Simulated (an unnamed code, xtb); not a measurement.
# C4H5N: which of two isomers lies lower

Structure X is `N#CC1CC1`, a singlet and structure Y is `c1cc[nH]c1`, a singlet. Both are isolated molecules in the gas phase, relaxed with B3LYP/def2-SVP.

Question: Estimate which is lower in electronic energy at CCSD(T)/def2-SVP + ΔMP2/def2-TZVPP, and by roughly how much.

Answer: The CCSD(T)/def2-SVP + ΔMP2/def2-TZVPP calculation puts structure Y lower, by 18.7 kcal/mol.

How the difference moves with the method:

```
                             level        geometry  E(Y) − E(X) (kcal/mol)  departure from the last row (kcal/mol)  job, with rough time for the two
                          GFN2-xTB        GFN2-xTB                     −31.3                                   −12.6                      optimisation
                         HF/STO-3G        GFN2-xTB                      −7.1                                   +11.6              single point, 0.32 s
                r2SCAN-D4/def2-SVP        GFN2-xTB                     −26.9                                    −8.2               single point, 2.6 s
                    B3LYP/def2-SVP  B3LYP/def2-SVP                     −24.4                                    −5.7                optimisation, 18 s
                       HF/def2-SVP  B3LYP/def2-SVP                     −15.0                                    +3.7           part of the CCSD(T) run
                      MP2/def2-SVP  B3LYP/def2-SVP                     −18.0                                    +0.7           part of the CCSD(T) run
                  CCSD(T)/def2-SVP  B3LYP/def2-SVP                     −16.8                                    +1.9                      single point
CCSD(T)/def2-SVP + ΔMP2/def2-TZVPP  B3LYP/def2-SVP                     −18.7                                                        single point, 16 s
```

As drawn, Y has 3 C∷C, 2 C∷N, 1 N–H in place of 1 C≡N, 4 C–C, 1 C–H (∷ is an aromatic bond). Structure X has a 3-membered ring, Y a 5-membered ring (with an aromatic ring).

The levels shown agree on the order. The largest departure from CCSD(T)/def2-SVP + ΔMP2/def2-TZVPP is that of GFN2-xTB, 12.6 kcal/mol. The last row adds to CCSD(T) the change of the MP2 difference between the two basis sets, here −1.9 kcal/mol.

With harmonic frequencies from B3LYP/def2-SVP (ideal gas, rigid rotor, one conformer each, 298.15 K, 1 atm): on the last row, ΔE + ΔZPE = −17.1, ΔH = −17.6, ΔG = −15.9 kcal/mol.

Tabulated enthalpies of formation at 298 K are 182.8 kJ/mol for X (CRC Handbook of Chemistry and Physics) and 108.2 kJ/mol for Y (CRC Handbook of Chemistry and Physics), a difference of −17.8 kcal/mol. Calculated less tabulated ΔH, with the same thermal term: GFN2-xTB −12.4, HF/STO-3G +11.8, r2SCAN-D4/def2-SVP −8.0, B3LYP/def2-SVP −5.5, HF/def2-SVP +3.9, MP2/def2-SVP +0.9, CCSD(T)/def2-SVP +2.1, CCSD(T)/def2-SVP + ΔMP2/def2-TZVPP +0.2 kcal/mol. Handbook values carry no stated uncertainty.

The correlated steps freeze 5 core orbitals. Run with the unnamed code, xtb 6.7.1; the last row on 4 threads of Intel(R) Xeon(R) Platinum 8259CL CPU @ 2.50GHz (Skylake/Cascade Lake) on a shared host.
